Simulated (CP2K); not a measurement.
# C3H5FN (SMILES C/N=[C]/CF): AM1, part 2 of 2

CP2K 2026.2.

### 3 The distorted shape at the same level

calc.inp reads:

```
&GLOBAL
    PROJECT calc
    RUN_TYPE ENERGY
    PRINT_LEVEL MEDIUM
&END GLOBAL

&FORCE_EVAL
    METHOD QUICKSTEP
    &DFT
        MULTIPLICITY 2
        UKS T
        &QS
            METHOD AM1
            EPS_DEFAULT 1.0E-10
            &SE
                &COULOMB
                    CUTOFF [angstrom] 50
                    RC_RANGE [angstrom] 0
                &END COULOMB
                &EXCHANGE
                    CUTOFF [angstrom] 50
                    RC_RANGE [angstrom] 0
                &END EXCHANGE
            &END SE
        &END QS
        # cluster boundary conditions
        &POISSON
            PERIODIC NONE
            POISSON_SOLVER ANALYTIC
        &END POISSON
        &SCF
            SCF_GUESS ATOMIC
            EPS_SCF 1.0E-07
            MAX_SCF 80
            &DIAGONALIZATION
                ALGORITHM STANDARD
            &END DIAGONALIZATION
            &MIXING
                METHOD DIRECT_P_MIXING
                ALPHA 0.4
            &END MIXING
        &END SCF
        &PRINT
            &MOMENTS
                PERIODIC F
                REFERENCE COM
                MAX_MOMENT 1
            &END MOMENTS
            &MO ON
                ENERGIES T
                OCCUPATION_NUMBERS T
                NDIGITS 6
                &EACH
                    QS_SCF 0
                &END EACH
                ADD_LAST NUMERIC
            &END MO
            &HIRSHFELD OFF
            &END HIRSHFELD
        &END PRINT
    &END DFT
    &SUBSYS
        &CELL
            ABC 19.2 19.6 20.8
            PERIODIC NONE
        &END CELL
        &COORD
            UNIT bohr
            C      1.4988004    -1.0730016     3.0809528
            N      0.5923724    -1.2643987     0.3534279
            C     -0.7351356     0.8827364    -0.1593417
            C     -1.3373894     1.0246889    -2.9970546
            F     -2.2953615     3.6599006    -3.5966099
            H      3.0791783     0.1757445     3.4872174
            H      2.0985616    -3.0926748     3.2994467
            H      0.2051997    -1.0944821     4.4461722
            H     -2.9838681    -0.0733441    -3.0444754
            H      0.2016791     0.5246636    -4.6266259
        &END COORD
        &TOPOLOGY
            &CENTER_COORDINATES
            &END CENTER_COORDINATES
        &END TOPOLOGY
    &END SUBSYS
&END FORCE_EVAL
```

The run is started by

```bash
$ OMP_NUM_THREADS=1 cp2k.psmp -i calc.inp > calc.out 2>&1
```

Output:

```text
CP2K| version string:                                       CP2K version 2026.2
 CP2K| Input file name                                                  calc.inp

 GLOBAL| Basis set file name                                           BASIS_SET
 GLOBAL| Potential file name                                           POTENTIAL
 GLOBAL| Coordinate file name                                      __STD_INPUT__
 GLOBAL| Method name                                                        CP2K
 GLOBAL| Project name                                                       calc
 GLOBAL| Run type                                                         ENERGY
 GLOBAL| FFT library                                                       FFTW3
 GLOBAL| Diagonalization library                                       ScaLAPACK
 GLOBAL| Global print level                                               MEDIUM
 GLOBAL| Total number of message passing processes                             1
 GLOBAL| Number of threads for this process                                    1
 GLOBAL| CPU model name                                                  UNKNOWN

 CELL| Volume [angstrom^3]:                                          7827.456000
 CELL| Vector a [angstrom]:      19.200     0.000     0.000   |a| =    19.200000
 CELL| Vector b [angstrom]:       0.000    19.600     0.000   |b| =    19.600000
 CELL| Vector c [angstrom]:       0.000     0.000    20.800   |c| =    20.800000
 CELL| Angle (b,c), alpha [degree]:                                    90.000000
 CELL| Angle (a,c), beta  [degree]:                                    90.000000
 CELL| Angle (a,b), gamma [degree]:                                    90.000000
 CELL| Numerically orthorhombic:                                             YES
 CELL| Periodicity                                                          NONE

 GENERATE|  Preliminary Number of Bonds generated:                             0
 GENERATE|  Achieved consistency in connectivity generation.

                                   2008 - 2015

 SEMIEMPIRICAL|                             Coulomb Integral cutoff/taper values
 SEMIEMPIRICAL| Cutoff [a.u.]                                             94.486
 SEMIEMPIRICAL| Taper  [a.u.]                                             94.486
 SEMIEMPIRICAL| Range  [a.u.]                                              0.000

 SEMIEMPIRICAL|                            Exchange Integral cutoff/taper values
 SEMIEMPIRICAL| Cutoff [a.u.]                                             94.486
 SEMIEMPIRICAL| Taper  [a.u.]                                             94.486
 SEMIEMPIRICAL| Range  [a.u.]                                              0.000

 ATOMIC KIND INFORMATION

  1. Atomic kind: C                                     Number of atoms:       3

     Orbital Basis Set                                             Carbon_STO-6G

       Number of orbital shell sets:                                           2
       Number of orbital shells:                                               2
       Number of primitive Cartesian functions:                               12
       Number of Cartesian basis functions:                                    4
       Number of spherical basis functions:                                    4
       Norm type:                                                              2

     AE Potential information for                                         Carbon
       Gaussian exponent of the core charge distribution:               3.373250
       Electronic configuration (s p d ...):                       2   2   0   0

  2. Atomic kind: N                                     Number of atoms:       1

     Orbital Basis Set                                           Nitrogen_STO-6G

       Number of orbital shell sets:                                           2
       Number of orbital shells:                                               2
       Number of primitive Cartesian functions:                               12
       Number of Cartesian basis functions:                                    4
       Number of spherical basis functions:                                    4
       Norm type:                                                              2

     AE Potential information for                                       Nitrogen
       Gaussian exponent of the core charge distribution:               3.555556
       Electronic configuration (s p d ...):                       2   3   0   0

  3. Atomic kind: F                                     Number of atoms:       1

     Orbital Basis Set                                           Fluorine_STO-6G

       Number of orbital shell sets:                                           2
       Number of orbital shells:                                               2
       Number of primitive Cartesian functions:                               12
       Number of Cartesian basis functions:                                    4
       Number of spherical basis functions:                                    4
       Norm type:                                                              2

     AE Potential information for                                       Fluorine
       Gaussian exponent of the core charge distribution:               3.858025
       Electronic configuration (s p d ...):                       2   5   0   0

  4. Atomic kind: H                                     Number of atoms:       5

     Orbital Basis Set                                           Hydrogen_STO-6G

[... 84 lines left out ...]
  Step     Update method      Time    Convergence         Total energy    Change
[... 74 lines left out ...]
  *** SCF run converged in    72 steps ***

  Core-core repulsion energy [eV]:                           2002.75642001919687
  Core Hamiltonian energy [eV]:                             -1832.70679286702011
  Two-electron integral energy [eV]:                        -2621.04416947304117
  Electronic energy [eV]:                                   -3143.22887760354070

  Total energy [eV]:                                        -1140.47245758434383

  Atomic reference energy [eV]:                              1143.37538971437243
  Heat of formation [kcal/mol]:                                66.94321054118403

 MO| ALPHA EIGENVALUES AND OCCUPATION NUMBERS
 MO|
 MO|  Index      Eigenvalue [a.u.]        Eigenvalue [eV]             Occupation
 MO|      1              -1.714213             -46.646108               1.000000
 MO|      2              -1.331602             -36.234733               1.000000
 MO|      3              -1.126064             -30.641771               1.000000
[... 11 lines of this table left out ...]
 MO|     15              -0.385479             -10.489425               1.000000
 MO| Sum:                                                              15.000000
 MO| E(Fermi):           -0.385479 a.u.        -10.489425 eV

 MO| BETA EIGENVALUES AND OCCUPATION NUMBERS
 MO|
 MO|  Index      Eigenvalue [a.u.]        Eigenvalue [eV]             Occupation
 MO|      1              -1.713273             -46.620526               1.000000
 MO|      2              -1.329005             -36.164078               1.000000
 MO|      3              -1.113392             -30.296944               1.000000
[... 10 lines of this table left out ...]
 MO|     14              -0.415235             -11.299110               1.000000
 MO| Sum:                                                              14.000000
 MO| E(Fermi):           -0.415235 a.u.        -11.299110 eV

 POPULATION ANALYSIS

 # Atom  Element  Kind  Atomic population (alpha,beta)   Net charge  Spin moment
      1     C        1           2.123052     2.043277    -0.166329     0.079776
      3     C        1           2.607301     1.426239    -0.033540     1.181062
      4     C        1           2.010050     1.972508     0.017442     0.037542
[... 6 lines of this table left out ...]
     10     H        4           0.435063     0.403111     0.161827     0.031952
 # Total charge and spin        15.000000    14.000000     0.000000

 SE_DIPOLE| Dipole type                                             non-periodic
 SE_DIPOLE| Moment [a.u.]          -0.25017022       0.47672434      -0.22059102
 SE_DIPOLE| Moment [Debye]         -0.63586921       1.21171229      -0.56068640
 SE_DIPOLE| Derivative [a.u.]       0.00000000       0.00000000       0.00000000

 ENERGY| Total FORCE_EVAL ( QS ) energy [hartree]            -41.911593456484901

 MEMORY| Estimated peak process memory [MiB]                                 138

 -------------------------------------------------------------------------------
 ----                             MULTIGRID INFO                            ----
 -------------------------------------------------------------------------------
 total grid count     :          1806              cutoff [a.u.]            1.00

 -------------------------------------------------------------------------------
 -                                                                             -
 -                                T I M I N G                                  -
 -                                                                             -
 -------------------------------------------------------------------------------
 SUBROUTINE                       CALLS  ASD         SELF TIME        TOTAL TIME
                                MAXIMUM       AVERAGE  MAXIMUM  AVERAGE  MAXIMUM
 CP2K                                 1  1.0    0.003    0.003    0.180    0.180
 qs_energies                          1  2.0    0.000    0.000    0.172    0.172
 scf_env_do_scf                       1  3.0    0.000    0.000    0.171    0.171
 scf_env_do_scf_inner_loop           72  4.0    0.004    0.004    0.171    0.171
 qs_scf_new_mos                      72  5.0    0.001    0.001    0.119    0.119
 calculate_dm_sparse                144  6.0    0.000    0.000    0.066    0.066
 cp_dbcsr_plus_fm_fm_t              144  7.0    0.001    0.001    0.065    0.065
 dbcsr_multiply_generic             144  8.0    0.004    0.004    0.052    0.052
 qs_ks_update_qs_env                 72  5.0    0.000    0.000    0.040    0.040
 rebuild_ks_matrix                   72  6.0    0.000    0.000    0.037    0.037
 build_se_fock_matrix                72  7.0    0.001    0.001    0.037    0.037
 build_fock_matrix_coulomb           72  8.0    0.007    0.007    0.029    0.029
 make_m2s                           288  9.0    0.002    0.002    0.019    0.019
 qs_diis_b_step                      71  6.0    0.002    0.002    0.019    0.019
 copy_dbcsr_to_fm                   144  6.0    0.001    0.001    0.017    0.017
 -------------------------------------------------------------------------------

 -------------------------------------------------------------------------------
```

Wall time 0.42 s (1 thread of Arm Neoverse V1, shared host).

### 4 What came out

What follows sums up all 2 parts.

Level: AM1.

| quantity | value |
| --- | --- |
| first shape: total energy | -42.01655 Eh |
| first shape: dipole moment | 1.76 D |
| first shape: HOMO energy (highest over α and β) | -9.03 eV |
| first shape: heat of formation | 1.1 kcal/mol |
| distorted shape: total energy | -41.91159 Eh |
| distorted shape: dipole moment | 1.48 D |
| distorted shape: HOMO energy (highest over α and β) | -10.49 eV |
| distorted shape: heat of formation | 66.9 kcal/mol |
| energy change with the atoms displaced | 2.856 eV |

**Reading.** With the atoms displaced the energy rises by 2.86 eV (276 kJ/mol). The first shape isn't relaxed at this level, so the change isn't measured from a minimum.
